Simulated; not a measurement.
`CCC(C)Cl` → `CC(C)Cl` + `[CH2]` (triplet) at 400 K and 1 bar (formal loss of a carbene).

Calculated with an electronic-structure code (gas phase, PBE0-D4/def2-TZVP geometries, no zero-point term in ΔE). CCSD(T)/CBS adds triple-zeta CCSD(T) − MP2 to the extrapolated MP2 energy (def2 sets, frozen cores). This one scheme is used for every species. Triplets are unrestricted, without spin–orbit coupling. Each species was taken in one conformer, which may not be the lowest.

```csv
species,CCSD(T)/CBS energy (Eh),H − E (kJ/mol),S (J/(mol·K))
`CCC(C)Cl`,-617.42376,355.3,367.0
`CC(C)Cl`,-578.16231,274.6,330.0
`[CH2]` (triplet),-39.09499,59.0,205.7
```

H − E and S are ideal-gas, rigid-rotor, harmonic terms from PBE0-D4/def2-TZVP, for one conformer and one mirror image of each species, with the whole ground term of open shells counted as degenerate. 1 Eh = 2625.50 kJ/mol, R = 8.31446 J/(mol·K).

**Question.** By hand: ΔE, ΔH, ΔS and ΔG.

**Answer.** ΔE = (-578.16231) + (-39.09499) − (-617.42376) = 0.16646 Eh = 437.0 kJ/mol. Δ(H − E) = 274.6 + 59.0 − 355.3 = -21.7, so ΔH = 415.3 kJ/mol. ΔS = 330.0 + 205.7 − 367.0 = 168.7 J/(mol·K). ΔG = 415.3 − 400 × (168.7)/1000 = 347.8 kJ/mol.

**Question.** By hand: the equilibrium constant, and the temperature at which ΔG would vanish if ΔH and ΔS stayed fixed.

**Answer.** log₁₀ K = −ΔG/(RT ln 10) = -45.4. ΔG = 0 at ΔH/ΔS = 2462 K.

The number of gas molecules changes by +1, which sets the sign of ΔS. A doubt of 5 kJ/mol in ΔE shifts log₁₀ K by 0.7 here. Other conformers and mirror images would add mixing entropy, several J/(mol·K) or more a flexible species. A triplet takes part, so the spin changes. These are equilibria of isolated gas molecules and say nothing of rates. Largest T1 diagnostic: 0.011 (customary marks: 0.02 for closed shells, 0.045 for open ones).

Wall-clock times of runs on species here (3 to 14 atoms): PBE0-D4/def2-TZVP relaxation (3 runs), 2.4 to 25 s each; PBE0-D4/def2-TZVP vibrational analysis (3 runs), 1.9 s to 3.4 min each. They ran on 2 to 4 threads of various AMD EPYC and Arm Neoverse processors. The hosts were shared with other jobs. The program was a development build.
